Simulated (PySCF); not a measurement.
Molecule: methyl propiolate (SMILES C#CC(=O)OC).

Mapped SMILES: `[CH:1]#[C:2][C:3](=[O:4])[O:5][CH3:6]`. Each H is labelled by its parent atom.

Geometry PBE0-D3(BJ)/def2-SVP throughout; GIAO in PySCF 2.14.0 with density-fitted response routines, gas phase, one conformer, non-relativistic; equivalent atoms averaged; functional PBE0.

Task: How do the absolute shieldings σ depend on the basis set? (ppm; last column core-seconds on shared hosts with different chips, so compare them loosely)

Result: 
| basis set | functions | C3 | C1 | C2 | C6 | O4 | O5 | H(C1) | H(C6) | core-s |
| --- | --- | --- | --- | --- | --- | --- | --- | --- | --- | --- |
| STO-3G | 34 | 130.3 | 165.2 | 175.7 | 186.2 | -78.8 | 234.6 | 29.53 | 29.78 | 2.6 |
| 6-31G | 62 | 51.1 | 125.9 | 126.5 | 149.4 | -112.9 | 142.9 | 29.92 | 28.78 | 4.5 |
| pcSseg-0 | 62 | 25.5 | 106.5 | 109.5 | 137.9 | -165.6 | 141.6 | 29.90 | 28.76 | 5.5 |
| 6-31G* | 92 | 51.4 | 123.2 | 125.7 | 144.4 | -76.2 | 160.4 | 29.65 | 28.43 | 6.1 |
| def2-SVP | 104 | 46.0 | 119.7 | 120.5 | 144.5 | -89.2 | 159.7 | 29.11 | 27.95 | 6.9 |
| cc-pVDZ | 104 | 48.4 | 122.5 | 123.8 | 147.1 | -88.1 | 157.0 | 29.01 | 27.80 | 10 |
| pcSseg-1 | 122 | 27.5 | 103.9 | 106.6 | 131.9 | -124.6 | 134.7 | 28.71 | 27.60 | 8.9 |
| aug-cc-pVDZ | 174 | 43.7 | 123.7 | 122.9 | 145.0 | -76.9 | 154.9 | 28.92 | 27.67 | 22 |
| 6-311+G(2d,p) | 186 | 30.7 | 108.4 | 108.3 | 135.1 | -106.7 | 135.9 | 29.09 | 27.91 | 15 |
| def2-TZVP | 210 | 29.7 | 108.9 | 108.5 | 134.4 | -110.4 | 136.9 | 29.05 | 27.94 | 18 |
| cc-pVTZ | 236 | 31.1 | 109.2 | 110.0 | 135.7 | -108.9 | 140.7 | 28.92 | 27.72 | 33 |
| IGLO-III | 250 | 24.4 | 103.8 | 104.0 | 130.4 | -118.1 | 132.2 | 28.91 | 27.75 | 35 |
| pcSseg-2 | 272 | 23.1 | 102.9 | 103.4 | 130.1 | -120.2 | 132.7 | 28.85 | 27.66 | 20 |

Task: Which nucleus moves most, in ppm?

Result: C3 (ester carbonyl carbon): from 23.1 ppm with pcSseg-2 to 130.3 ppm with STO-3G. The smallest spread is 1.21 ppm, at H(C1). Proton shifts span only some 12 ppm, so a few tenths of a ppm matter as much there as several ppm in carbon.

Task: Taking the largest basis, pcSseg-2 (272 functions), as the yardstick, rank the others by their worst heavy-atom deviation.

Result: IGLO-III 2.1 ppm (250 functions), pcSseg-1 4.4 ppm (122 functions), def2-TZVP 9.8 ppm (210 functions), cc-pVTZ 11.2 ppm (236 functions), 6-311+G(2d,p) 13.4 ppm (186 functions), 6-31G 28.0 ppm (62 functions), def2-SVP 31.0 ppm (104 functions), cc-pVDZ 32.0 ppm (104 functions), aug-cc-pVDZ 43.3 ppm (174 functions), 6-31G* 43.9 ppm (92 functions), pcSseg-0 45.4 ppm (62 functions), STO-3G 107.2 ppm (34 functions).

A small basis that lands close on one nucleus may do so by chance; judge by the trend and by all nuclei.

Hardware for the timed runs behind this: one thread of AMD EPYC 7B13 or Intel Xeon 6975P-C (where recorded). Some machines were shared with other jobs.
